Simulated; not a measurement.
Zinc-blende AlSb was calculated with PBE-D4 (plane waves, PAW).

Input file:

Input:
```yaml
crystal:
  lattice:
    - [0.0, 3.1136086824, 3.1136086824]
    - [3.1136086824, 0.0, 3.1136086824]
    - [3.1136086824, 3.1136086824, 0.0]
  atoms:
    - { symbol: Al, position: [0.0, 0.0, 0.0] }
    - { symbol: Sb, position: [0.25, 0.25, 0.25] }
basis:
  ecutwfc: 520
  ecutrho_ratio: 4
  xc_grid: 2
kpoints:
  mp_grid: { grid: [10, 10, 10] }
hamiltonian:
  xc: pbe
  dispersion: d4
  pseudopotentials: { kind: paw }
scf:
  occupations: { method: fermi_dirac, width: 0.01 }
  convergence: { dr2_threshold: 0.0000000002 }
output:
  forces: true
  stress: true
  eigenvalues: true
```

Q: How many irreducible k-points, plane waves at Γ does the program set up, and what pressure does the run end with?

A: 47 irreducible k-points, 1639 plane waves at Γ; P = -1.97 GPa, so the cell is stretched and would shrink at this level.

From the output:

```
Crystal: 2 atoms, lattice volume = 60.370 Å³
Basis set: ecut = 520 eV, 1639 PW (Γ), exchange–correlation on 72×72×72 points (8 copies of the dense FFT grid, shifted against one another)
Bands: 13, of which v1, the nominal top of the filled ones, is band 9 counted from 1 (8 counted from 0)
Symmetry: 24 space group operations
Space group: F-43m (ITA 216), of the structure as read, at distance tolerance 3.9e-5 Å
k-points: 47 of 1000 (time reversal used)
Functional: x = pbe(κ = 0.804, μ = 0.2195149727645171), c = pbe(β = 0.06672455060314922)
SCF iter   1: F=—  HF=-7023.001908 eV  |F-HF|=—  |Δ(HF+E_count)|=         —  Δρ=1.89e-3  dr2=4.23e-3
SCF iter   2: F=—  HF=-7023.000482 eV  |F-HF|=—  |Δ(HF+E_count)|=   1.43e-3  Δρ=7.39e-4  dr2=4.26e-4
  ...
SCF iter   6: F=—  HF=-7023.000600 eV  |F-HF|=—  |Δ(HF+E_count)|=   1.27e-7  Δρ=2.98e-6  dr2=3.68e-9
SCF iter   7: F=-7023.000600 eV  HF=-7023.000600 eV  |F-HF|=3.46e-11  |Δ(HF+E_count)|=   6.30e-9  Δρ=2.70e-7  dr2=2.19e-11
SCF 1 converged in 7 iterations: F = -7023.000600 eV  dr2 = 2.19e-11
SCF converged after 7 iterations
Free energy (F): -7023.000600 eV
Internal energy: -7023.000600 eV  (E = F + TS)
E sigma→0 (E₀):  -7023.000600 eV
Fermi energy:    6.379656 eV
--- Forces (eV/Å), atoms counted from 1 ---
  atom   1  Al     0.00000000    -0.00000000     0.00000000
  atom   2  Sb    -0.00000000     0.00000000     0.00000000
--- Stress (GPa, compression-positive) ---
       -1.968083      -0.000000      -0.000000
        0.000000      -1.968083       0.000000
        0.000000       0.000000      -1.968083
  P = ⅓ Tr σ = -1.9681 GPa (-19.681 kbar)
```

The cell is one volume of an energy–volume scan, off the minimum.
